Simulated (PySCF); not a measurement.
Compound: C₃H₇NO₂.
SMILES with atom numbers: `[CH3:1][CH2:2][CH2:3][N+:4](=[O:5])[O-:6]` (hydrogens: H7, H8, H9 on C1; H10, H11 on C2; H12, H13 on C3)
Bond orders are those of one Lewis drawing.

Method: PBE0-D3(BJ)/def2-SVP geometry optimisation, gas phase in PySCF 2.14.0; density fitting, grid level 1; the optimiser is geomeTRIC in internal coordinates, started from a GFN2-xTB structure with every atom displaced at random (about 0.01 Å).

Step 1: E = -8790.6933 eV
```
atom  x, y, z in Å  |  force x, y, z in eV/Å
C1     -1.4299    0.4629    0.2635    0.082  -0.058  -0.043
C2     -0.5058   -0.7208    0.0198   -0.079  -0.092   0.002
C3      0.8083   -0.3619   -0.6522   -0.015   0.055  -0.283
N4      1.6430    0.4800    0.2516    0.364  -0.274   0.426
O5      2.2139   -0.0978    1.1559   -0.255   0.151  -0.259
O6      1.6800    1.6690    0.0484   -0.085   0.132  -0.097
H7     -2.3775    0.1309    0.7114   -0.009  -0.004  -0.011
H8     -1.6610    0.9951   -0.6743    0.002  -0.033   0.057
H9     -0.9732    1.1848    0.9541    0.009   0.091   0.021
H10    -1.0004   -1.4740   -0.6192    0.036   0.076   0.020
H11    -0.2703   -1.2320    0.9674   -0.010  -0.016   0.004
H12     0.6617    0.2306   -1.5702    0.007  -0.100   0.127
H13     1.4085   -1.2586   -0.8665   -0.048   0.073   0.034
```

Step 2: E = -8790.6980 eV
```
atom  x, y, z in Å  |  force x, y, z in eV/Å
C1     -1.4128    0.4638    0.2692    0.023  -0.018   0.029
C2     -0.5024   -0.7264    0.0154   -0.013  -0.020   0.049
C3      0.8094   -0.3665   -0.6608    0.053  -0.008  -0.113
N4      1.6340    0.4816    0.2498   -0.089  -0.134   0.267
O5      2.1713   -0.0856    1.1763   -0.023   0.122  -0.158
O6      1.6522    1.6715    0.0405    0.083   0.054  -0.044
H7     -2.3614    0.1377    0.7196   -0.006   0.005   0.003
H8     -1.6461    0.9971   -0.6651   -0.014   0.003  -0.006
H9     -0.9502    1.1885    0.9569   -0.004   0.000  -0.015
H10    -1.0029   -1.4706   -0.6256   -0.009   0.032  -0.018
H11    -0.2668   -1.2435    0.9600    0.002  -0.014  -0.014
H12     0.6630    0.2212   -1.5765   -0.013  -0.020   0.011
H13     1.4101   -1.2608   -0.8700    0.012  -0.003   0.010
```

Step 3: E = -8790.6998 eV
```
atom  x, y, z in Å  |  force x, y, z in eV/Å
C1     -1.4048    0.4621    0.2758   -0.019   0.017   0.052
C2     -0.5044   -0.7319    0.0098    0.043   0.007   0.038
C3      0.8096   -0.3702   -0.6633   -0.022  -0.062   0.163
N4      1.6206    0.4855    0.2566    0.051   0.096  -0.146
O5      2.1550   -0.0606    1.1927   -0.055  -0.058   0.014
O6      1.6548    1.6705    0.0157    0.016   0.033   0.026
H7     -2.3555    0.1396    0.7247    0.003   0.006   0.012
H8     -1.6382    1.0022   -0.6535   -0.016   0.019  -0.037
H9     -0.9383    1.1839    0.9656   -0.008  -0.045  -0.025
H10    -1.0093   -1.4630   -0.6401   -0.039  -0.008  -0.033
H11    -0.2723   -1.2604    0.9490    0.006  -0.014  -0.016
H12     0.6670    0.2133   -1.5785   -0.014   0.045  -0.054
H13     1.4129   -1.2630   -0.8650    0.055  -0.035   0.007
```

Step 4: E = -8790.7012 eV
```
atom  x, y, z in Å  |  force x, y, z in eV/Å
C1     -1.4046    0.4602    0.2801   -0.019   0.021   0.012
C2     -0.5049   -0.7332    0.0081    0.052   0.010   0.006
C3      0.8115   -0.3709   -0.6628   -0.081   0.040   0.085
N4      1.6182    0.4943    0.2531   -0.015   0.018  -0.249
O5      2.1314   -0.0583    1.1954    0.066   0.025   0.184
O6      1.6729    1.6773    0.0024   -0.001  -0.097   0.057
H7     -2.3548    0.1379    0.7305    0.009  -0.001   0.011
H8     -1.6408    1.0048   -0.6470   -0.005   0.002  -0.015
H9     -0.9358    1.1783    0.9707    0.000  -0.020  -0.002
H10    -1.0128   -1.4582   -0.6471   -0.017  -0.009  -0.023
H11    -0.2735   -1.2679    0.9437    0.000  -0.011  -0.009
H12     0.6711    0.2076   -1.5821   -0.027   0.021  -0.060
H13     1.4192   -1.2638   -0.8553    0.038   0.001   0.005
```

Question: Estimate the geometry and energy of step 5. (The exact step hangs on the optimiser's Hessian estimate; all steps are aligned on step 4, rigid shifts and turns removed.)

Answer: E = -8790.7031 eV, largest force 0.186 eV/Å
```
atom  x, y, z in Å  |  force x, y, z in eV/Å
C1     -1.4043    0.4586    0.2861   -0.001   0.013  -0.041
C2     -0.5066   -0.7348    0.0036    0.034  -0.004  -0.013
C3      0.8128   -0.3732   -0.6626   -0.015   0.036  -0.013
N4      1.6208    0.4980    0.2467   -0.122   0.130  -0.052
O5      2.1080   -0.0356    1.2137    0.076  -0.090   0.118
O6      1.6897    1.6766   -0.0190    0.001  -0.076  -0.054
H7     -2.3536    0.1360    0.7381    0.011  -0.010   0.005
H8     -1.6425    1.0122   -0.6368    0.010  -0.024   0.025
H9     -0.9304    1.1670    0.9809    0.012   0.026   0.026
H10    -1.0191   -1.4504   -0.6604    0.024   0.006   0.000
H11    -0.2775   -1.2802    0.9332   -0.013  -0.006   0.006
H12     0.6747    0.2007   -1.5879   -0.004  -0.026   0.004
H13     1.4252   -1.2667   -0.8459   -0.011   0.026  -0.011
```

The energy changes by -0.0018 eV. The first-order estimate −F·Δx gives -0.0037 eV and the mean of the old and new forces, exact on a quadratic surface, -0.0017 eV. The step makes an angle of 81° with the force vector and moves no atom by more than 0.037 Å.

The cost below is that of the whole optimisation. On one thread of an Arm Neoverse V1, on a shared host, this took 82 s wall and 0.52 GiB of memory at its peak.
